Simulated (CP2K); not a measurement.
# C3H6O2 (methyl acetate) at SVWN5/6-31G(d) (spherical functions)

Aim: the energy change on altering one bond length of C3H6O2 (methyl acetate) at SVWN5/6-31G* (spherical functions), from 2 runs. 

Program for the calculation: CP2K 2026.2.

3 further runs of the same task are left out: 2 that didn't finish, 1 set aside as unsound or not needed.

## 1. The molecule

C3H6O2 has 11 atoms, charge 0, and is taken as a singlet. As SMILES, `COC(C)=O`. The shape is that of a PBE0-D4/def2-TZVP optimisation. This is one conformer, not always the lowest.

Bond lengths: C1–O2 1.423 Å, O2–C3 1.341 Å, C3–C4 1.498 Å, C3–O5 1.201 Å, C1–H6 1.091 Å, C1–H7 1.091 Å, C1–H8 1.088 Å, C4–H9 1.092 Å, C4–H10 1.087 Å, C4–H11 1.092 Å. Some angles: C1–O2–C3 115.2°, O2–C3–C4 111.1°, O2–C3–O5 123.3°, C4–C3–O5 125.6°, O2–C1–H6 110.7°, O2–C1–H7 110.7°, O2–C1–H8 105.9°, C3–C4–H9 109.9°, C3–C4–H10 109.5°, C3–C4–H11 109.9°.

## 2. The energy at SVWN5/6-31G(d) (spherical functions)

The input, molecule.inp:

```
&GLOBAL
 PROJECT molecule
 RUN_TYPE ENERGY
 PRINT_LEVEL MEDIUM
&END GLOBAL
&FORCE_EVAL
 METHOD QUICKSTEP
 &DFT
  BASIS_SET_FILE_NAME ./6_31gs.basis
  POTENTIAL_FILE_NAME POTENTIAL
  &QS
   METHOD GAPW
   EPS_DEFAULT 1.0E-10
  &END QS
  # plane-wave cutoff in Ry
  &MGRID
   CUTOFF 280
   REL_CUTOFF 50
   NGRIDS 4
  &END MGRID
  # isolated system
  &POISSON
   PERIODIC NONE
   POISSON_SOLVER MULTIPOLE
  &END POISSON
  # self-consistent field
  &SCF
   SCF_GUESS ATOMIC
   EPS_SCF 1.0E-07
   MAX_SCF 150
   ADDED_MOS 5
   &DIAGONALIZATION
    ALGORITHM STANDARD
   &END DIAGONALIZATION
   &MIXING
    METHOD BROYDEN_MIXING
    ALPHA 0.2
    NBUFFER 8
   &END MIXING
  &END SCF
  &XC
   &XC_FUNCTIONAL
    &LDA_X
    &END LDA_X
    &LDA_C_VWN
    &END LDA_C_VWN
   &END XC_FUNCTIONAL
  &END XC
  # extra output
  &PRINT
   &MOMENTS
    PERIODIC F
    REFERENCE COM
    MAX_MOMENT 1
   &END MOMENTS
   &MO ON
    ENERGIES T
    OCCUPATION_NUMBERS T
    NDIGITS 6
    &EACH
     QS_SCF 0
    &END EACH
    ADD_LAST NUMERIC
   &END MO
   &LOWDIN ON
   &END LOWDIN
   &HIRSHFELD OFF
   &END HIRSHFELD
   &MO_MOLDEN ON
    NDIGITS 8
   &END MO_MOLDEN
  &END PRINT
 &END DFT
 &SUBSYS
  &CELL
   ABC 11.6 10.7 9.2
   PERIODIC NONE
  &END CELL
  &COORD
   C     -1.440600     0.996700     0.557900
   O     -0.644700    -0.165700     0.353700
   C      0.525400     0.044800    -0.267200
   C      1.284800    -1.235300    -0.432100
   O      0.892500     1.128500    -0.632400
   H     -0.908700     1.724200     1.172600
   H     -1.693000     1.462600    -0.395700
   H     -2.340700     0.656000     1.064800
   H      1.477000    -1.681300     0.545500
   H      2.223600    -1.037600    -0.942800
   H      0.689800    -1.949800    -1.003900
  &END COORD
  &TOPOLOGY
   &CENTER_COORDINATES
   &END CENTER_COORDINATES
  &END TOPOLOGY
  &KIND C
   BASIS_SET 6-31Gs
   POTENTIAL ALL
   LEBEDEV_GRID 194
   RADIAL_GRID 100
  &END KIND
  &KIND O
   BASIS_SET 6-31Gs
   POTENTIAL ALL
   LEBEDEV_GRID 194
   RADIAL_GRID 100
  &END KIND
  &KIND H
   BASIS_SET 6-31Gs
   POTENTIAL ALL
   LEBEDEV_GRID 194
   RADIAL_GRID 100
  &END KIND
 &END SUBSYS
&END FORCE_EVAL
```

The run is started by

```bash
$ OMP_NUM_THREADS=1 cp2k.psmp molecule.inp > molecule.out
```

Standard output:

```text
CP2K| version string:                                       CP2K version 2026.2
[...]
 GLOBAL| Method name                                                        CP2K
[...]
 GLOBAL| Run type                                                         ENERGY
[...]
 DFT| Spin restricted Kohn-Sham (RKS) calculation                            RKS
 DFT| Multiplicity                                                             1
[...]
 DFT| Charge                                                                   0
[...]
 FUNCTIONAL| LDA_X:
[...]
 FUNCTIONAL| LDA_C_VWN:
[...]
 QS| Method:                                                                GAPW
[...]
 QS| Density cutoff [a.u.]:                                                140.0
[...]
 QS| Relative density cutoff [a.u.]:                                        25.0
[...]
                             - Atoms:                                         11
[...]
                             - Spherical basis functions:                     82
[...]
 Number of electrons:                                                         40
[...]
     1 NoMix/Diag. 0.20E+00    0.4     0.64747240      -267.0237241964 -2.67E+02
[...]
    34 Broy./Diag. 0.20E+00    0.6     0.00000006      -266.2008107532  2.84E-07
  *** SCF run converged in    34 steps ***
[...]
  Overlap energy of the core charge distribution:               0.00000784440780
  Self energy of the core charge distribution:               -241.62132406610706
  Core Hamiltonian energy:                                    -31.75291028047392
  Hartree energy:                                              80.35053967983399
  Exchange-correlation energy:                                -14.67119615093304
[...]
                     Mulliken Population Analysis
 #  Atom  Element  Kind  Atomic population                           Net charge
       1     C        1          6.336754                             -0.336754
       2     O        2          8.349146                             -0.349146
       3     C        1          5.547078                              0.452922
       4     C        1          6.623845                             -0.623845
       5     O        2          8.362800                             -0.362800
       6     H        3          0.802143                              0.197857
       7     H        3          0.802296                              0.197704
       8     H        3          0.809676                              0.190324
       9     H        3          0.788321                              0.211679
      10     H        3          0.789510                              0.210490
      11     H        3          0.788430                              0.211570
 # Total charge                             40.000000                 -0.000000
[...]
  Dipole moment [Debye]
    X= -0.1035493E+01 Y= -0.1231954E+01 Z=  0.7286736E+00  Total=      1.7666132
 ENERGY| Total FORCE_EVAL ( QS ) energy [hartree]           -266.200810753176142
[...]
```

It took 22 s on 1 thread of Arm Neoverse V2, shared host; peak memory 0.95 GiB.

## 3. The distorted shape at the same level

The input, job.inp:

```
&GLOBAL
 PROJECT_NAME job
 RUN_TYPE ENERGY
 PRINT_LEVEL MEDIUM
&END GLOBAL
&FORCE_EVAL
 METHOD QS
 &DFT
  BASIS_SET_FILE_NAME ./6_31gs.basis
  POTENTIAL_FILE_NAME POTENTIAL
  CHARGE 0
  MULTIPLICITY 1
  &QS
   METHOD GAPW
   EPS_DEFAULT 1.0E-10
  &END QS
  ! real-space grids
  &MGRID
   CUTOFF 280
   REL_CUTOFF 50
   NGRIDS 4
  &END MGRID
  &POISSON
   PERIODIC NONE
   POISSON_SOLVER MULTIPOLE
  &END POISSON
  &SCF
   SCF_GUESS ATOMIC
   EPS_SCF 1.0E-06
   MAX_SCF 40
   &OT ON
    MINIMIZER CG
    PRECONDITIONER FULL_SINGLE_INVERSE
    LINESEARCH 3PNT
   &END OT
   &OUTER_SCF
    EPS_SCF 1.0E-06
    MAX_SCF 10
   &END OUTER_SCF
  &END SCF
  ! exchange and correlation
  &XC
   &XC_FUNCTIONAL
    &LDA_X
    &END LDA_X
    &LDA_C_VWN
    &END LDA_C_VWN
   &END XC_FUNCTIONAL
  &END XC
  &PRINT
   &MOMENTS
    PERIODIC F
    REFERENCE COM
    MAX_MOMENT 1
   &END MOMENTS
   &MO_CUBES
    NLUMO 3
    NHOMO -1
    WRITE_CUBE F
   &END MO_CUBES
   &LOWDIN ON
   &END LOWDIN
   &HIRSHFELD OFF
   &END HIRSHFELD
   &MO_MOLDEN ON
    NDIGITS 8
    NLUMO 3
   &END MO_MOLDEN
  &END PRINT
 &END DFT
 ! structure
 &SUBSYS
  &CELL
   ABC [angstrom] 11.6 11.3 9.7
   PERIODIC NONE
  &END CELL
  &COORD
   UNIT bohr
   C     -3.5264614     0.7836600     0.1249789
   O     -2.0224284    -1.4129577    -0.2609031
   C      0.1887402    -1.0151703    -1.4342341
   C      1.6237982    -3.4342087    -1.7458499
   O      0.8824586     1.0327259    -2.1243621
   H     -1.7171941     3.2582658     2.2158929
   H     -4.0034283     1.6640834    -1.6770639
   H     -5.2274039     0.1398303     1.0828811
   H      1.9870036    -4.2770266     0.1015463
   H      3.3978731    -3.0606099    -2.7109331
   H      0.4994112    -4.7844181    -2.8263953
  &END COORD
  &TOPOLOGY
   &CENTER_COORDINATES
   &END CENTER_COORDINATES
  &END TOPOLOGY
  &KIND C
   BASIS_SET 6-31Gs
   POTENTIAL ALL
   LEBEDEV_GRID 194
   RADIAL_GRID 100
  &END KIND
  &KIND O
   BASIS_SET 6-31Gs
   POTENTIAL ALL
   LEBEDEV_GRID 194
   RADIAL_GRID 100
  &END KIND
  &KIND H
   BASIS_SET 6-31Gs
   POTENTIAL ALL
   LEBEDEV_GRID 194
   RADIAL_GRID 100
  &END KIND
 &END SUBSYS
&END FORCE_EVAL
```

The run is started by

```bash
$ OMP_NUM_THREADS=1 cp2k.psmp -i job.inp -o job.out
```

Standard output (excerpt; [...] marks lines left out):

```text
CP2K| version string:                                       CP2K version 2026.2
[...]
 GLOBAL| Method name                                                        CP2K
[...]
 GLOBAL| Run type                                                         ENERGY
[...]
 DFT| Spin restricted Kohn-Sham (RKS) calculation                            RKS
 DFT| Multiplicity                                                             1
[...]
 DFT| Charge                                                                   0
[...]
 FUNCTIONAL| LDA_X:
[...]
 FUNCTIONAL| LDA_C_VWN:
[...]
 QS| Method:                                                                GAPW
[...]
 QS| Density cutoff [a.u.]:                                                140.0
[...]
 QS| Relative density cutoff [a.u.]:                                        25.0
[...]
                             - Atoms:                                         11
[...]
                             - Spherical basis functions:                     82
[...]
 Number of electrons:                                                         40
[...]
     1 OT CG       0.64E-01    0.5     0.43171222      -250.5598036553 -2.51E+02
[...]
    12 OT CG       0.60E-02    0.7     0.00000097      -266.0847117823 -6.14E-12
  *** SCF run converged in    12 steps ***
[...]
  Overlap energy of the core charge distribution:               0.00000698663158
  Self energy of the core charge distribution:               -241.62132406610706
  Core Hamiltonian energy:                                    -32.14144445661998
  Hartree energy:                                              80.71924585882661
  Exchange-correlation energy:                                -14.50207336109410
[...]
                     Mulliken Population Analysis
 #  Atom  Element  Kind  Atomic population                           Net charge
       1     C        1          6.191106                             -0.191106
       2     O        2          8.328566                             -0.328566
       3     C        1          5.542206                              0.457794
       4     C        1          6.625709                             -0.625709
       5     O        2          8.342234                             -0.342234
[...]
  Dipole moment [Debye]
    X= -0.1034187E+01 Y= -0.1986914E+01 Z=  0.5992503E-01  Total=      2.2407501
[...]
 HOMO - LUMO gap [eV] :    3.671813
 ENERGY| Total FORCE_EVAL ( QS ) energy [hartree]           -266.084711782313889
[...]
```

Wall time 2 min (1 thread of Arm Neoverse V2, shared host); peak memory 0.63 GiB.

## 4. What came out

Level: SVWN5/6-31G* (spherical functions).

| quantity | value |
| --- | --- |
| first shape: total energy | -266.20081 Eh |
| first shape: dipole moment | 1.77 D |
| first shape: HOMO energy | -6.00 eV |
| first shape: LUMO energy | -0.54 eV |
| first shape: HOMO–LUMO gap | 5.46 eV |
| distorted shape: total energy | -266.08471 Eh |
| distorted shape: dipole moment | 2.24 D |
| distorted shape: HOMO energy | -6.12 eV |
| distorted shape: LUMO energy | -2.45 eV |
| distorted shape: HOMO–LUMO gap | 3.67 eV |
| energy change with the C1–H6 bond stretched from 1.091 to 1.964 Å | 3.159 eV |

What this shows: One bond (distorted shape) is far stretched, which a spin-restricted single reference describes badly; a broken-symmetry solution may lie lower. With the C1–H6 bond stretched from 1.091 to 1.964 Å the energy rises by 3.16 eV (73 kcal/mol). The first shape isn't relaxed at this level, so the change isn't measured from a minimum. A restricted reference can't describe the breaking bond well at this length.
